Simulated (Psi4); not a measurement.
# TDA-PBE0-1/3/cc-pV(D+d)Z (Cholesky decomposition, tdscf states 4, tdscf tda yes) run of O2Si (silica)

Aim: the vertical excitations of O2Si (silica). The job is set up through a Python script.

Program for the calculation: Psi4 1.11.

## 1. Starting point

The species is O2Si (3 atoms), typed as a singlet with charge 0. As SMILES, `O=[Si]=O`. The shape was changed from the relaxed one by the stated rule. At this shape the atoms don't form one bonded unit as the SMILES string has it.

Bond lengths: Si2–O3 1.491 Å. A long contact: O1–Si2 2.982 Å.

## 2. The vertical excitations at TDA-PBE0-1/3/cc-pV(D+d)Z (Cholesky decomposition, tdscf states 4, tdscf tda yes)

The input, o2si.py:

```python
import psi4

psi4.set_memory('1600 MB')
psi4.set_num_threads(1)
psi4.set_output_file('output.dat', False)

m = psi4.geometry("""
O      2.61388051     4.59991086     1.94198083
Si    -0.00137950     0.00083148    -0.00030236
O     -1.30487479    -2.30119509    -0.97052554
units au
symmetry c1
""")

psi4.set_options(dict(basis='cc-pV(D+d)Z', scf_type='cd', tdscf_states=4, tdscf_tda=True))

E, wfn = psi4.energy("td-pbe0-13", molecule=m, return_wfn=True)
print('E =', round(E, 9))
```

Launch:

```bash
python o2si.py
```

output.dat:

```text
Psi4 1.11 release

   => Loading Basis Set <=

    Name: CC-PV(D+D)Z
    Role: ORBITAL
    Keyword: BASIS

         ---------------------------------------------------------
                                   SCF
                              RKS Reference
                        1 Threads,   1525 MiB Core
         ---------------------------------------------------------

  ==> Geometry <==

    Molecular point group: c1
    Full point group: Cs

    Geometry (in Bohr), charge = 0, multiplicity = 1:

       Center              X                  Y                   Z               Mass
    ------------   -----------------  -----------------  -----------------  -----------------
         O            2.697727124719     4.071606154547     0.000000000000    15.994914619570
         SI          -0.416441974447    -0.625790025828    -0.000000000000    27.976926534650
         O           -1.969322703555    -2.977028159283    -0.000000000000    15.994914619570

  Running in c1 symmetry.

  Rotational constants: A = 396389.71032  B =      0.10014  C =      0.10014 [cm^-1]
  Rotational constants: A = 11883464558.14098  B =   3002.05834  C =   3002.05759 [MHz]
  Nuclear repulsion =   67.191124521234457

  Charge       = 0
  Multiplicity = 1
  Electrons    = 30
  Nalpha       = 15
  Nbeta        = 15

  ==> Algorithm <==

  SCF Algorithm Type is CD.
  DIIS enabled.
  MOM disabled.
  Fractional occupation disabled.
  Guess Type is SAD.
  Energy threshold   = 1.00e-06
  Density threshold  = 1.00e-06
  Integral threshold = 1.00e-12

  ==> Primary Basis <==

  Basis Set: CC-PV(D+D)Z
    Blend: CC-PV(D+D)Z
    Number of shells: 21
    Number of basis functions: 51
    Number of Cartesian functions: 55
    Spherical Harmonics?: true
    Max angular momentum: 2

  ==> DFT Potential <==

   => LibXC <=

    Version 7.1.2

   => Composite Functional: PBE0-13 <=

    PBE0-13 Hyb-GGA Exchange-Correlation Functional

[... 38 lines left out ...]
    Weights Tolerance      =       1.00E-15
[... 38 lines left out ...]
   @RKS iter SAD:  -438.40615761743885   -4.38406e+02   0.00000e+00
[... 1 line left out ...]
   @RKS iter   2:  -431.78880682732910    6.93197e+00   4.01165e-02 DIIS/ADIIS
[... 1 line left out ...]
   @RKS iter   4:  -439.21940058957659   -2.03632e+00   9.59594e-03 DIIS/ADIIS
[... 1 line left out ...]
   @RKS iter   6:  -439.42515594056471   -5.55238e-03   1.15753e-03 DIIS/ADIIS
[... 1 line left out ...]
   @RKS iter   8:  -439.42750740834418   -3.83067e-04   1.08280e-04 DIIS/ADIIS
[... 1 line left out ...]
   @RKS iter  10:  -439.42753329207517   -7.75960e-07   8.18402e-06 DIIS
[... 1 line left out ...]
   @RKS iter  12:  -439.42753338442037   -6.16080e-09   2.11334e-07 DIIS
[... 26 lines left out ...]
    Final Occupation by Irrep:
[... 9 lines left out ...]
    Nuclear Repulsion Energy =             67.1911245212344568
[... 1 line left out ...]
    Two-Electron Energy =                 260.4303232954689520
[... 1 line left out ...]
    Empirical Dispersion Energy =           0.0000000000000000
[... 1 line left out ...]
    Total Energy =                       -439.4275333844203715
[... 15 lines left out ...]
 Dipole Y            :          0.2184194           -0.0044364            0.2139830
[... 8 lines left out ...]
**********                               WARNING                                **********
[... 40 lines left out ...]
**********                               WARNING                                **********
[... 2 lines left out ...]

                                    Excitation Energy         Total Energy        Oscillator Strength             Rotatory Strength
     #   Sym: GS->ES (Trans)        au              eV              au          au (length)    au (velocity)    au (length)    au (velocity)
    ---- -------------------- --------------- --------------- --------------- --------------- --------------- --------------- ---------------
     1        A->A (1 A)       0.14084         3.83242        -439.28669       0.0028          0.0000         -0.0000          0.0000
     2        A->A (1 A)       0.14084         3.83254        -439.28669       0.0028          0.0000          0.0000         -0.0000
     3        A->A (1 A)       0.15965         4.34417        -439.26789       0.3669          0.1036          0.0000          0.0000
     4        A->A (1 A)       0.21526         5.85756        -439.21227       0.0000          0.0000          0.0000          0.0000

Contributing excitations
Only contributions with abs(coeff) > 1.00e-01 will be printed:

Excited State    1 (1 A):   0.14084 au   323.51 nm f = 0.0028
  Sums of squares: Xssq =  1.000000e+00
     12a  ->  16a     0.996531 (99.307%)

Excited State    2 (1 A):   0.14084 au   323.50 nm f = 0.0028
  Sums of squares: Xssq =  1.000000e+00
     11a  ->  16a    -0.996529 (99.307%)

Excited State    3 (1 A):   0.15965 au   285.40 nm f = 0.3669
  Sums of squares: Xssq =  1.000000e+00
     13a  ->  16a     0.940142 (88.387%)
     14a  ->  17a    -0.208287 ( 4.338%)
     15a  ->  18a    -0.208253 ( 4.337%)

Excited State    4 (1 A):   0.21526 au   211.67 nm f = 0.0000
  Sums of squares: Xssq =  1.000000e+00
     11a  ->  18a     0.684351 (46.834%)
     12a  ->  17a    -0.685211 (46.951%)
     14a  ->  18a    -0.169774 ( 2.882%)
     15a  ->  17a     0.170154 ( 2.895%)

******************************************************************************************
**********                               WARNING                                **********
**********       The names of excited state variables changed between 1.5       **********
**********     and 1.6. For a quick solution, remove the symmetry specifier     **********
**********   from the variable name. For full details, see 'Notes on Psivars'   **********
**********                        in the documentation.                         **********
******************************************************************************************
```

On the terminal:

```text
E = -439.427533384
```

Wall time 6.6 s (1 thread of Intel Xeon 6975P-C (Granite Rapids), shared host); peak memory 0.4 GiB.

The roots found:

```
excited state  energy (eV)  strength  label
            1        3.832    0.0029    A 1
            2        3.833    0.0029    A 1
            3        4.344    0.3669    A 1
            4        5.858    0.0000    A 1
```

## 3. Results

Level: TDA-PBE0-1/3/cc-pV(D+d)Z (Cholesky decomposition, tdscf states 4, tdscf tda yes).

| quantity | value |
| --- | --- |
| ground-state or mean-field energy | -439.42753 Eh |
| dipole moment (PBE0-1/3 Kohn–Sham density) | 0.65 D |
| HOMO energy (PBE0-1/3 Kohn–Sham orbitals) | -9.68 eV |
| LUMO energy (PBE0-1/3 Kohn–Sham orbitals) | -5.51 eV |
| HOMO–LUMO gap (PBE0-1/3 Kohn–Sham orbitals) | 4.16 eV |
| lowest excitation energy | 3.83 eV |

One bond is far stretched, which a spin-restricted single reference describes badly; a broken-symmetry solution may lie lower. The brightest of the 4 transitions from the ground state lies at 4.34 eV (285 nm, f = 0.367); the lowest, at 3.83 eV, has f = 0.003.
